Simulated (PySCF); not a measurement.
# Basis-set dependence of population analyses: `N#CC1CC1`

C₄H₅N.
Structure used (PBE0-D3(BJ)/def2-SVP), in Å, numbered top down from 1:
```
atom  x, y, z in Å
N1     2.8098   -0.3133   -0.1403
C2     1.7029   -0.2018    0.1837
C3     0.3261   -0.0624    0.5750
C4    -0.7595   -0.6616   -0.2897
C5    -0.5953    0.8176   -0.2376
H6     0.1732   -0.0840    1.6583
H7    -0.4432   -1.1859   -1.1942
H8    -1.6029   -1.1185    0.2330
H9    -0.1647    1.3217   -1.1057
H10   -1.3218    1.4115    0.3218
```

PBE0 throughout (PySCF), one geometry, spherical d and f functions. Isolated species at its PBE0-D3(BJ)/def2-SVP geometry, gas phase. Atoms taken as equivalent share a column and are averaged.

Mulliken charges (e):

```
        basis  functions      N1      C2      C3   C4/C5      H6   H7/H9  H8/H10
       STO-3G         30  -0.196  +0.075  -0.100  -0.159  +0.118  +0.107  +0.103
        6-31G         55  -0.290  +0.141  -0.247  -0.327  +0.234  +0.209  +0.199
       6-31G*         80  -0.363  +0.246  -0.244  -0.356  +0.232  +0.216  +0.205
     def2-SVP         95  -0.019  -0.056  -0.254  -0.054  +0.102  +0.087  +0.080
6-311+G(2d,p)        165  -0.315  -0.013  +0.216  -0.275  +0.126  +0.140  +0.128
    def2-TZVP        185  -0.017  -0.286  +0.047  -0.233  +0.150  +0.149  +0.137
```

IAO charges (e):

```json
{"basis": "STO-3G", "functions": "30", "N1": "-0.161", "C2": "+0.075", "C3": "-0.178", "C4/C5": "-0.253", "H6": "+0.164", "H7/H9": "+0.152", "H8/H10": "+0.150"}
{"basis": "6-31G", "functions": "55", "N1": "-0.244", "C2": "+0.127", "C3": "-0.178", "C4/C5": "-0.278", "H6": "+0.183", "H7/H9": "+0.169", "H8/H10": "+0.165"}
{"basis": "6-31G*", "functions": "80", "N1": "-0.252", "C2": "+0.135", "C3": "-0.175", "C4/C5": "-0.265", "H6": "+0.177", "H7/H9": "+0.164", "H8/H10": "+0.159"}
{"basis": "def2-SVP", "functions": "95", "N1": "-0.241", "C2": "+0.128", "C3": "-0.174", "C4/C5": "-0.259", "H6": "+0.175", "H7/H9": "+0.160", "H8/H10": "+0.155"}
{"basis": "6-311+G(2d,p)", "functions": "165", "N1": "-0.262", "C2": "+0.142", "C3": "-0.181", "C4/C5": "-0.276", "H6": "+0.184", "H7/H9": "+0.170", "H8/H10": "+0.164"}
{"basis": "def2-TZVP", "functions": "185", "N1": "-0.260", "C2": "+0.141", "C3": "-0.180", "C4/C5": "-0.276", "H6": "+0.184", "H7/H9": "+0.170", "H8/H10": "+0.164"}
```

Which scheme is steadiest as the basis changes?

Largest range over the bases for any column: IAO 0.10 e, Mulliken 0.53 e. IAO charges move least and Mulliken charges most, counted in e. Without the minimal STO-3G basis the ranges are IAO 0.02, Mulliken 0.53 e.

How much do the charges still move between the two largest bases, 6-311+G(2d,p) and def2-TZVP?

At most, over all atoms: Mulliken 0.299 e, IAO 0.002 e.

What do the same runs give for the total energy, the frontier levels and the dipole moment?

```json
{"basis": "STO-3G", "energy (Eh)": "-207.2941", "HOMO (eV)": "-6.99", "LUMO (eV)": "3.81", "μ (D)": "3.29"}
{"basis": "6-31G", "energy (Eh)": "-209.8205", "HOMO (eV)": "-8.43", "LUMO (eV)": "0.99", "μ (D)": "4.24"}
{"basis": "6-31G*", "energy (Eh)": "-209.8828", "HOMO (eV)": "-8.29", "LUMO (eV)": "1.00", "μ (D)": "4.22"}
{"basis": "def2-SVP", "energy (Eh)": "-209.7331", "HOMO (eV)": "-8.49", "LUMO (eV)": "0.71", "μ (D)": "4.15"}
{"basis": "6-311+G(2d,p)", "energy (Eh)": "-209.9437", "HOMO (eV)": "-8.56", "LUMO (eV)": "-0.07", "μ (D)": "4.44"}
{"basis": "def2-TZVP", "energy (Eh)": "-209.9616", "HOMO (eV)": "-8.53", "LUMO (eV)": "0.42", "μ (D)": "4.39"}
```

The dipole is fixed by the density alone, so its range of 1.15 D shows that the density itself changes with the basis, not only its division among atoms.

Wall time of the runs with 10 atoms in the input: PBE0/STO-3G NMR shielding, 3.1 s; PBE0/6-31G NMR shielding, 6 s; PBE0/6-31G* NMR shielding, 8 s; PBE0/def2-SVP NMR shielding, 9.2 s; PBE0/6-311+G(2d,p) NMR shielding, 20 s; PBE0/def2-TZVP NMR shielding, 25 s. They ran on one thread of Arm Neoverse N1. The times give a sense of scale, and aren't a controlled comparison. The hosts were shared with other jobs, which can slow a run.
